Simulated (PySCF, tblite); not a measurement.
# C2H3+: changes of charge

What do calculations give for the changes of charge of C2H3+ (`[CH+]=C`)?

Computed with tblite 0.8.0 and PySCF 2.14.0 and routines of our own; the level stands in each step. Atoms count from 0.

## (1) The system as given

5 atoms, charge 1, multiplicity 1; geometry from: start built from the parent or by distance geometry.

## (2) Geometry optimisation with GFN2-xTB

The job: settings as JSON, then the geometry in Å.

```
{"job": {"kind": "relax", "xc": "GFN2-xTB", "basis": "xTB"}, "charge": 1, "multiplicity": 1}
C      0.785500    -0.117000     0.015600
C     -0.521700     0.010300    -0.036700
H      1.851400     0.044700     0.052100
H     -0.999000     0.995100    -0.050400
H     -1.099000    -0.927400    -0.015000
```

The run is started by

```
$ OMP_NUM_THREADS=1 python redox_run.py task.json out
```

This one command runs all jobs of the session in turn.

What it wrote:

```text
step      E/eV     max force
  0    -141.14598    5.643
  1    -141.02455   10.187
  2    -141.38774    1.532
  3    -141.42071    0.660
  4    -141.46058    0.688
  5    -141.47609    0.579
  6    -141.49257    0.322
  7    -141.49739    0.242
  8    -141.50078    0.175
  9    -141.50232    0.162
 10    -141.50400    0.172
 11    -141.50528    0.114
 12    -141.50583    0.046
 13    -141.50595    0.034
 14    -141.50606    0.045
 15    -141.50630    0.072
 16    -141.50670    0.085
 17    -141.50711    0.063
 18    -141.50727    0.025
 19    -141.50730    0.009
```

Relaxation path: (the energy doesn't fall at every step)

```
step  energy from step 0 (eV)  largest force (eV/Å)
   0                   0.0000                5.6426
   1                   0.1214               10.1868
   2                  -0.2418                1.5323
   3                  -0.2747                0.6601
   4                  -0.3146                0.6883
   5                  -0.3301                0.5787
   6                  -0.3466                0.3221
   7                  -0.3514                0.2416
   8                  -0.3548                0.1748
   9                  -0.3563                0.1619
  10                  -0.3580                0.1724
  11                  -0.3593                0.1136
  12                  -0.3598                0.0464
  13                  -0.3600                0.0344
  14                  -0.3601                0.0447
  15                  -0.3603                0.0715
  16                  -0.3607                0.0848
  17                  -0.3611                0.0633
  18                  -0.3613                0.0246
  19                  -0.3613                0.0090
```

Distances of close pairs at the start and the end, largest changes first:

```
 bond  before (Å)  after (Å)  change (Å)
C0–C1       1.314      1.234      -0.081
C0–H2       1.079      1.072      -0.007
C1–H3       1.094      1.101      +0.006
C1–H4       1.101      1.101      -0.001
```

The final coordinates are the input of the step that follows.

## (3) Vibrational analysis with GFN2-xTB

The job: settings as JSON, then the geometry in Å.

```
{"job": {"kind": "ir", "xc": "GFN2-xTB", "basis": "xTB"}, "charge": 1, "multiplicity": 1}
C      0.803887    -0.014218     0.015776
C     -0.428961     0.009949    -0.019619
H      1.875043    -0.035796     0.049947
H     -1.099629     0.881819    -0.056749
H     -1.133097    -0.836049    -0.023725
```

What it wrote:

```text
mode    cm-1     km/mol
  1     441.8    183.83
  2     663.6      1.39
  3     780.3     13.93
  4     871.6    292.05
  5     937.7    290.08
  6    1915.8     64.83
  7    2767.0    351.33
  8    2877.9    325.38
  9    3155.9    125.57
ZPE 86.200  H(298)-E 97.668  G(298)-E 30.727 kJ/mol  S 224.52 J/(mol K)
```

The strongest bands and the atoms that carry them (share of the mass-weighted mode):

```
cm⁻¹  km/mol                               atoms
 442   183.8           H4 36 %, H3 36 %, C1 17 %
 780    13.9                    H2 69 %, C0 23 %
 872   292.1  H2 34 %, H3 27 %, H4 27 %, C1 10 %
 938   290.1                    H3 48 %, H4 47 %
1916    64.8                    C1 42 %, C0 41 %
2767   351.3                    H4 46 %, H3 45 %
2878   325.4                    H3 45 %, H4 44 %
3156   125.6                    H2 84 %, C0 13 %
```

## (4) Optimising the geometry at PBE0-D3(BJ)/def2-SVP

The job: settings as JSON, then the geometry in Å.

```
{"job": {"xc": "PBE0", "basis": "def2-SVP", "d3": "d3bj", "grid": 1, "kind": "geom"}, "charge": 1, "multiplicity": 1}
C      0.803887    -0.014218     0.015776
C     -0.428961     0.009949    -0.019619
H      1.875043    -0.035796     0.049947
H     -1.099629     0.881819    -0.056749
H     -1.133097    -0.836049    -0.023725
```

What it wrote:

```text
step   0  E = -77.41751101  max force = 0.042669
step   1  E = -77.42183996  max force = 0.005779
step   2  E = -77.42212924  max force = 0.001213
step   3  E = -77.42213027  max force = 0.000056
optimisation converged
```

Run time: 1.3 s. Hardware: 1 thread of Arm Neoverse V2, shared host.

The steps of the relaxation:

```
step  energy from step 0 (eV)  largest force component (eV/Å)
   0                   0.0000                          2.1941
   1                  -0.1178                          0.2972
   2                  -0.1257                          0.0624
   3                  -0.1257                          0.0029
```

Distances of close pairs at the start and the end, largest changes first:

```
 bond  before (Å)  after (Å)  change (Å)
C0–C1       1.234      1.262      +0.028
C0–H2       1.072      1.095      +0.023
C1–H3       1.101      1.113      +0.012
C1–H4       1.101      1.113      +0.012
```

The end geometry stands in the next job.

```
                         at the end point                  value
  point group (found at 0.08 Å tolerance)                    C2v
rotational constants (GHz, main isotopes)  277.4, 32.652, 29.213
```

## (5) Harmonic vibrations (C2H3+): PBE0-D3(BJ)/def2-SVP

The job: settings as JSON, then the geometry in Å.

```
{"job": {"xc": "PBE0", "basis": "def2-SVP", "d3": "d3bj", "grid": 2, "kind": "hessian"}, "charge": 1, "multiplicity": 1}
C      0.773661    -0.012875     0.016590
C     -0.487103     0.012113    -0.021363
H      1.867536    -0.034838     0.049501
H     -1.046363     0.973345    -0.056598
H     -1.083523    -0.927264    -0.020464
```

What it wrote:

```text
coarse grid: 4032 points
cycle   1  E = -77.3799658733  dE =  4.040e-01  |g| = 3.015e-01  |ddm| = 2.136e+00
cycle   2  E = -77.3265820014  dE =  5.338e-02  |g| = 5.497e-01  |ddm| = 6.865e-01
cycle   3  E = -77.4089462077  dE = -8.236e-02  |g| = 3.806e-02  |ddm| = 4.168e-01
cycle   4  E = -77.4093531555  dE = -4.069e-04  |g| = 1.057e-02  |ddm| = 5.207e-02
cycle   5  E = -77.4093810495  dE = -2.789e-05  |g| = 3.171e-03  |ddm| = 1.038e-02
cycle   6  E = -77.4093844972  dE = -3.448e-06  |g| = 4.563e-04  |ddm| = 3.257e-03
final grid: 38536 points
cycle   7  E = -77.4221367739  dE = -6.371e-06  |g| = 2.287e-03  |ddm| = 8.195e-03
cycle   8  E = -77.4221373642  dE = -5.902e-07  |g| = 1.859e-03  |ddm| = 3.821e-03
cycle   9  E = -77.4221383736  dE = -1.009e-06  |g| = 9.335e-05  |ddm| = 1.697e-03
cycle  10  E = -77.4221383734  dE =  2.003e-10  |g| = 9.592e-05  |ddm| = 1.485e-04
cycle  11  E = -77.4221383759  dE = -2.559e-09  |g| = 3.679e-06  |ddm| = 7.380e-05
cycle  12  E = -77.4221383759  dE = -3.368e-12  |g| = 2.435e-07  |ddm| = 5.326e-06
converged SCF energy = -77.4221383759

mode    cm-1
  1     235.3
  2     674.2
  3     831.4
  4    1061.7
  5    1128.4
  6    1803.7
  7    3023.2
  8    3092.7
  9    3309.9
ZPE 90.680  H(298)-E 102.574  G(298)-E 34.325 kJ/mol  S 228.91 J/(mol K)
```

Wall time 5 s (1 thread of Arm Neoverse V2, shared host); peak memory 0.54 GiB.

Zero-point energy 90.68 kJ/mol (xTB gave 86.20).

## (6) Single point (C₂H₃+): wB97X-D3(BJ)/ma-def2-TZVP

Geometry: PBE0-D3(BJ)/def2-SVP.

The job: settings as JSON, then the geometry in Å.

```
{"job": {"kind": "sp", "xc": "wB97X", "basis": "ma-def2-TZVP", "d3": "d3bj", "grid": 2}, "charge": 1, "multiplicity": 1}
C      0.773661    -0.012875     0.016590
C     -0.487103     0.012113    -0.021363
H      1.867536    -0.034838     0.049501
H     -1.046363     0.973345    -0.056598
H     -1.083523    -0.927264    -0.020464
```

What it wrote:

```text
coarse grid: 4032 points
cycle   1  E = -77.6096912567  dE =  4.406e-01  |g| = 3.436e-01  |ddm| = 1.524e+00
cycle   2  E = -77.6326880696  dE = -2.300e-02  |g| = 2.909e-01  |ddm| = 3.748e-01
cycle   3  E = -77.6520257457  dE = -1.934e-02  |g| = 5.581e-02  |ddm| = 1.834e-01
cycle   4  E = -77.6529296551  dE = -9.039e-04  |g| = 1.950e-02  |ddm| = 5.656e-02
cycle   5  E = -77.6530635487  dE = -1.339e-04  |g| = 4.310e-03  |ddm| = 1.708e-02
cycle   6  E = -77.6530866948  dE = -2.315e-05  |g| = 1.621e-03  |ddm| = 7.609e-03
cycle   7  E = -77.6530896654  dE = -2.971e-06  |g| = 2.007e-04  |ddm| = 2.910e-03
final grid: 38536 points
cycle   8  E = -77.6471889962  dE = -1.177e-05  |g| = 1.007e-03  |ddm| = 2.804e-02
cycle   9  E = -77.6471892249  dE = -2.287e-07  |g| = 3.239e-04  |ddm| = 1.959e-03
cycle  10  E = -77.6471892524  dE = -2.743e-08  |g| = 9.888e-05  |ddm| = 3.631e-04
cycle  11  E = -77.6471892565  dE = -4.090e-09  |g| = 2.056e-05  |ddm| = 9.535e-05
converged SCF energy = -77.6471892565
```

It took 0.67 s on 1 thread of Arm Neoverse V2, shared host.

## (7) Single point (C₂H₃ radical): wB97X-D3(BJ)/ma-def2-TZVP

Geometry: PBE0-D3(BJ)/def2-SVP, that of another charge or spin state.

The job: settings as JSON, then the geometry in Å.

```
{"job": {"kind": "sp", "xc": "wB97X", "basis": "ma-def2-TZVP", "d3": "d3bj", "grid": 2}, "charge": 0, "multiplicity": 2}
C      0.773661    -0.012875     0.016590
C     -0.487103     0.012113    -0.021363
H      1.867536    -0.034838     0.049501
H     -1.046363     0.973345    -0.056598
H     -1.083523    -0.927264    -0.020464
```

What it wrote:

```text
final grid: 38536 points
cycle   1  E = -77.9338888842  dE = -2.754e-02  |g| = 2.103e-01  |ddm| = 3.368e-01
cycle   2  E = -77.9412167692  dE = -7.328e-03  |g| = 1.791e-01  |ddm| = 2.774e-01
cycle   3  E = -77.9563686081  dE = -1.515e-02  |g| = 1.962e-02  |ddm| = 1.057e-01
cycle   4  E = -77.9566108886  dE = -2.423e-04  |g| = 6.478e-03  |ddm| = 1.677e-02
cycle   5  E = -77.9567089097  dE = -9.802e-05  |g| = 2.396e-03  |ddm| = 1.904e-02
cycle   6  E = -77.9567322143  dE = -2.330e-05  |g| = 1.262e-03  |ddm| = 7.160e-03
cycle   7  E = -77.9567411066  dE = -8.892e-06  |g| = 4.272e-04  |ddm| = 4.589e-03
cycle   8  E = -77.9567421381  dE = -1.032e-06  |g| = 1.040e-04  |ddm| = 1.911e-03
cycle   9  E = -77.9567421716  dE = -3.352e-08  |g| = 2.599e-05  |ddm| = 3.865e-04
cycle  10  E = -77.9567421728  dE = -1.166e-09  |g| = 4.515e-06  |ddm| = 6.513e-05
converged SCF energy = -77.9567421728
```

Wall time 1.5 s (1 thread of Arm Neoverse V2, shared host).

## (8) Single point (C2H3+): wB97X-D3(BJ)/ma-def2-TZVP

Geometry: PBE0-D3(BJ)/def2-SVP, that of another charge or spin state.

The job: settings as JSON, then the geometry in Å.

```
{"job": {"kind": "sp", "xc": "wB97X", "basis": "ma-def2-TZVP", "d3": "d3bj", "grid": 2}, "charge": 1, "multiplicity": 1}
C      0.844107     0.184493     0.007983
C     -0.459502     0.050023    -0.030145
H      1.725046    -0.456033     0.059707
H     -1.132492     0.915302    -0.083262
H     -0.942193    -0.940579    -0.010627
```

What it wrote:

```text
coarse grid: 4032 points
cycle   1  E = -77.5661194573  dE =  4.238e-01  |g| = 3.772e-01  |ddm| = 1.466e+00
cycle   2  E = -77.5855687843  dE = -1.945e-02  |g| = 3.671e-01  |ddm| = 4.219e-01
cycle   3  E = -77.6171412178  dE = -3.157e-02  |g| = 6.293e-02  |ddm| = 2.030e-01
cycle   4  E = -77.6183081361  dE = -1.167e-03  |g| = 2.240e-02  |ddm| = 5.210e-02
cycle   5  E = -77.6185098148  dE = -2.017e-04  |g| = 5.283e-03  |ddm| = 1.797e-02
cycle   6  E = -77.6185495824  dE = -3.977e-05  |g| = 1.981e-03  |ddm| = 9.348e-03
cycle   7  E = -77.6185550226  dE = -5.440e-06  |g| = 2.653e-04  |ddm| = 4.339e-03
final grid: 38536 points
cycle   8  E = -77.6124544590  dE = -1.135e-05  |g| = 1.157e-03  |ddm| = 1.418e-02
cycle   9  E = -77.6124547426  dE = -2.836e-07  |g| = 5.187e-04  |ddm| = 1.222e-03
cycle  10  E = -77.6124548010  dE = -5.841e-08  |g| = 1.822e-04  |ddm| = 3.741e-04
cycle  11  E = -77.6124548095  dE = -8.527e-09  |g| = 8.491e-05  |ddm| = 1.491e-04
converged SCF energy = -77.6124548095
```

Wall time 0.66 s (1 thread of Arm Neoverse V2, shared host).

## (9) Single point (C2H3 radical, [CH]=C): wB97X-D3(BJ)/ma-def2-TZVP

Geometry: PBE0-D3(BJ)/def2-SVP.

The job: settings as JSON, then the geometry in Å.

```
{"job": {"kind": "sp", "xc": "wB97X", "basis": "ma-def2-TZVP", "d3": "d3bj", "grid": 2}, "charge": 0, "multiplicity": 2}
C      0.844107     0.184493     0.007983
C     -0.459502     0.050023    -0.030145
H      1.725046    -0.456033     0.059707
H     -1.132492     0.915302    -0.083262
H     -0.942193    -0.940579    -0.010627
```

What it wrote:

```text
final grid: 38536 points
cycle   1  E = -77.9383863224  dE = -2.989e-02  |g| = 2.296e-01  |ddm| = 3.548e-01
cycle   2  E = -77.9446694704  dE = -6.283e-03  |g| = 2.085e-01  |ddm| = 2.973e-01
cycle   3  E = -77.9655961044  dE = -2.093e-02  |g| = 2.168e-02  |ddm| = 1.165e-01
cycle   4  E = -77.9659048020  dE = -3.087e-04  |g| = 7.162e-03  |ddm| = 1.778e-02
cycle   5  E = -77.9660299867  dE = -1.252e-04  |g| = 2.980e-03  |ddm| = 1.876e-02
cycle   6  E = -77.9660697602  dE = -3.977e-05  |g| = 1.713e-03  |ddm| = 8.191e-03
cycle   7  E = -77.9660880797  dE = -1.832e-05  |g| = 6.734e-04  |ddm| = 6.572e-03
cycle   8  E = -77.9660910131  dE = -2.933e-06  |g| = 2.029e-04  |ddm| = 3.114e-03
cycle   9  E = -77.9660911734  dE = -1.603e-07  |g| = 5.337e-05  |ddm| = 7.983e-04
cycle  10  E = -77.9660911795  dE = -6.105e-09  |g| = 1.720e-05  |ddm| = 1.296e-04
converged SCF energy = -77.9660911795
```

Run time: 1.5 s. Hardware: 1 thread of Arm Neoverse V2, shared host.

## (10) Changes of charge: wB97X-D3(BJ)/ma-def2-TZVP

This step combines the energies above: geometries from PBE0-D3(BJ)/def2-SVP, zero-point and thermal terms from PBE0-D3(BJ)/def2-SVP.

The job: settings as JSON, then the geometry in Å.

```
{"job": {"kind": "rx", "dirs": [-1], "geom": {"xc": "PBE0", "basis": "def2-SVP", "d3": "d3bj", "grid": 1}, "hess": 1, "level": {"xc": "wB97X", "basis": "ma-def2-TZVP", "d3": "d3bj"}}, "charge": 1, "multiplicity": 1}
C      0.773661    -0.012875     0.016590
C     -0.487103     0.012113    -0.021363
H      1.867536    -0.034838     0.049501
H     -1.046363     0.973345    -0.056598
H     -1.083523    -0.927264    -0.020464
```

Output (the driver's rows laid out field by field):

```text
ionisation and electron attachment, wB97X-D3(BJ)/ma-def2-TZVP // PBE0-D3(BJ)/def2-SVP

row 1
  change                  reduction
  charge                  0
  multiplicity            2
  vertical_ev             8.4234
  vertical_s2             0.759
  formula                 C2H3
  smiles                  [CH]=C
  kept                    yes
  pieces                  1
  point_group             Cs
  adiabatic_electronic_ev 8.6778
  adiabatic_ev            8.6208
  free_energy_ev          8.6493
  s2                      0.761
  bonds_moved             0 1 1.262 1.311; 1 3 1.113 1.097; 1 4 1.113 1.102
  spin_on                 0 C 1.021; 1 C -0.132
  charge_moved            0 C -0.459; 4 H -0.156; 3 H -0.148; 2 H -0.138
  vertical_back_ev        9.6229
  relaxation_parent_ev    0.9452
  relaxation_ion_ev       0.2544
  reorganisation_ev       1.1996
```

Wall time 23 s (1 thread of Arm Neoverse V2, shared host).

Energy taken up on oxidation, or given off on reduction (eV; adiabatic with zero-point energy):

```
                    change  product  vertical  adiabatic  free energy  reorganisation  ⟨S²⟩
reduction (multiplicity 2)   [CH]=C      8.42       8.62         8.65            1.20  0.76
```

On reduction to multiplicity 2 charge changes most on C0 (-0.46 e), H4 (-0.16 e), H3 (-0.15 e); the spin sits on C0 (1.02), C1 (-0.13); the bond C0–C1 goes from 1.262 to 1.311 Å.

## (11) Single point (C2H3+): wavefunction

Geometry: PBE0-D3(BJ)/def2-SVP.

The job: settings as JSON, then the geometry in Å.

```
{"job": {"kind": "sp", "xc": "CCSD(T)", "basis": "jun-cc-pV(T+d)Z", "grid": 2}, "charge": 1, "multiplicity": 1}
C      0.773661    -0.012875     0.016590
C     -0.487103     0.012113    -0.021363
H      1.867536    -0.034838     0.049501
H     -1.046363     0.973345    -0.056598
H     -1.083523    -0.927264    -0.020464
```

Method: wavefunction single point, frozen core, gas phase.

What it wrote:

```text
final grid: 38536 points
cycle   1  E = -77.0368300076  dE =  4.893e-01  |g| = 4.336e-01  |ddm| = 1.469e+00
cycle   2  E = -77.1028427846  dE = -6.601e-02  |g| = 1.831e-01  |ddm| = 3.632e-01
cycle   3  E = -77.1122463696  dE = -9.404e-03  |g| = 5.426e-02  |ddm| = 1.162e-01
cycle   4  E = -77.1140457010  dE = -1.799e-03  |g| = 2.573e-02  |ddm| = 5.934e-02
cycle   5  E = -77.1144409897  dE = -3.953e-04  |g| = 1.009e-02  |ddm| = 2.001e-02
cycle   6  E = -77.1145851015  dE = -1.441e-04  |g| = 3.053e-03  |ddm| = 1.763e-02
cycle   7  E = -77.1145938943  dE = -8.793e-06  |g| = 3.714e-04  |ddm| = 5.487e-03
cycle   8  E = -77.1145939587  dE = -6.445e-08  |g| = 7.846e-05  |ddm| = 4.594e-04
cycle   9  E = -77.1145939620  dE = -3.293e-09  |g| = 1.277e-05  |ddm| = 1.049e-04
converged SCF energy = -77.1145939620
E(HF, exact integrals) = -77.1146119173
E(MP2) = -77.3948796152
E(CCSD) = -77.4219063461
E(CCSD(T)) = -77.4355801430
T1 diagnostic = 0.0260
```

Wall time 28 s (1 thread of Arm Neoverse V2, shared host); peak memory 1.9 GiB.

## (12) Single point (C2H3 radical): wavefunction

Geometry: PBE0-D3(BJ)/def2-SVP, that of another charge or spin state.

The job: settings as JSON, then the geometry in Å.

```
{"job": {"kind": "sp", "xc": "CCSD(T)", "basis": "jun-cc-pV(T+d)Z", "grid": 2}, "charge": 0, "multiplicity": 2}
C      0.773661    -0.012875     0.016590
C     -0.487103     0.012113    -0.021363
H      1.867536    -0.034838     0.049501
H     -1.046363     0.973345    -0.056598
H     -1.083523    -0.927264    -0.020464
```

With the program's defaults for keys left out, this is: wavefunction single point, frozen core, gas phase.

What it wrote:

```text
final grid: 38536 points
cycle   1  E = -77.3884416884  dE = -4.066e-02  |g| = 1.204e-01  |ddm| = 2.130e-01
cycle   2  E = -77.3981157245  dE = -9.674e-03  |g| = 6.229e-02  |ddm| = 1.394e-01
cycle   3  E = -77.4009544451  dE = -2.839e-03  |g| = 2.612e-02  |ddm| = 3.976e-02
cycle   4  E = -77.4026518238  dE = -1.697e-03  |g| = 1.298e-02  |ddm| = 6.409e-02
cycle   5  E = -77.4030641027  dE = -4.123e-04  |g| = 1.001e-02  |ddm| = 2.062e-02
cycle   6  E = -77.4036585467  dE = -5.944e-04  |g| = 7.947e-03  |ddm| = 2.932e-02
cycle   7  E = -77.4044628403  dE = -8.043e-04  |g| = 4.229e-03  |ddm| = 5.833e-02
cycle   8  E = -77.4046519493  dE = -1.891e-04  |g| = 1.411e-03  |ddm| = 3.538e-02
cycle   9  E = -77.4046581527  dE = -6.203e-06  |g| = 4.604e-04  |ddm| = 4.660e-03
cycle  10  E = -77.4046589733  dE = -8.206e-07  |g| = 1.853e-04  |ddm| = 3.026e-03
cycle  11  E = -77.4046590558  dE = -8.248e-08  |g| = 7.689e-05  |ddm| = 1.189e-03
cycle  12  E = -77.4046590831  dE = -2.731e-08  |g| = 2.593e-05  |ddm| = 6.103e-04
cycle  13  E = -77.4046590860  dE = -2.935e-09  |g| = 1.063e-05  |ddm| = 1.553e-04
converged SCF energy = -77.4046590860
E(HF, exact integrals) = -77.4046826592
E(MP2) = -77.6975271293
E(CCSD) = -77.7280980016
E(CCSD(T)) = -77.7420264817
T1 diagnostic = 0.0477
```

Run time: 2.7 min. Hardware: 1 thread of Arm Neoverse V2, shared host; peak memory 2 GiB.

## (13) Single point (C2H3+): wavefunction

Geometry: PBE0-D3(BJ)/def2-SVP, that of another charge or spin state.

The job: settings as JSON, then the geometry in Å.

```
{"job": {"kind": "sp", "xc": "CCSD(T)", "basis": "jun-cc-pV(T+d)Z", "grid": 2}, "charge": 1, "multiplicity": 1}
C      0.844107     0.184493     0.007983
C     -0.459502     0.050023    -0.030145
H      1.725046    -0.456033     0.059707
H     -1.132492     0.915302    -0.083262
H     -0.942193    -0.940579    -0.010627
```

Level: wavefunction single point, frozen core, gas phase.

What it wrote:

```text
final grid: 38536 points
cycle   1  E = -76.9896861035  dE =  4.628e-01  |g| = 4.562e-01  |ddm| = 1.390e+00
cycle   2  E = -77.0615363210  dE = -7.185e-02  |g| = 2.136e-01  |ddm| = 3.818e-01
cycle   3  E = -77.0740896723  dE = -1.255e-02  |g| = 6.291e-02  |ddm| = 1.255e-01
cycle   4  E = -77.0764793364  dE = -2.390e-03  |g| = 3.058e-02  |ddm| = 6.142e-02
cycle   5  E = -77.0771047163  dE = -6.254e-04  |g| = 1.224e-02  |ddm| = 2.562e-02
cycle   6  E = -77.0773287929  dE = -2.241e-04  |g| = 3.716e-03  |ddm| = 2.306e-02
cycle   7  E = -77.0773429318  dE = -1.414e-05  |g| = 5.276e-04  |ddm| = 7.092e-03
cycle   8  E = -77.0773430867  dE = -1.549e-07  |g| = 1.342e-04  |ddm| = 6.155e-04
cycle   9  E = -77.0773431003  dE = -1.363e-08  |g| = 3.275e-05  |ddm| = 1.913e-04
cycle  10  E = -77.0773431015  dE = -1.162e-09  |g| = 1.013e-05  |ddm| = 5.051e-05
converged SCF energy = -77.0773431015
E(HF, exact integrals) = -77.0773584278
E(MP2) = -77.3604024399
E(CCSD) = -77.3889843734
E(CCSD(T)) = -77.4035967263
T1 diagnostic = 0.0313
```

Wall time 30 s (1 thread of Arm Neoverse V2, shared host); peak memory 2 GiB.

(Continued in part 2 of 2.)
